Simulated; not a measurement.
The gradient vanishes at this geometry of H2S (charge +1), reached from a start meant as [hydrogen sulfide]+, here in pieces H2 + S (point group C∞v).

```xyz
3

S     -1.4602     0.7493     0.0107
H      0.3858    -0.1958    -0.0027
H      1.0743    -0.5536    -0.0078
```
Charge +1, spin multiplicity 4.

Problem. Is this stationary point a minimum or a saddle point for PBE0/def2-TZVP, unrestricted as run? Give the evidence from the Hessian.

Solution. Saddle of order 2, 106i, 106i cm⁻¹. Modes (cm⁻¹): 106i, 106i, 402, 3784. The lowest imaginary mode moves mainly H2, H3. Stepping along it and relaxing lowers the energy by 3.21 kJ/mol: the bonds are kept (pieces H2 + S) (that point against this one: another conformation or arrangement), and the point group is then C2v (minimum). At this level the state lies 304.4 kJ/mol above the end found at multiplicity 2. At this point <S²> = 3.75. Which piece holds the charge and spin is not read from the run.
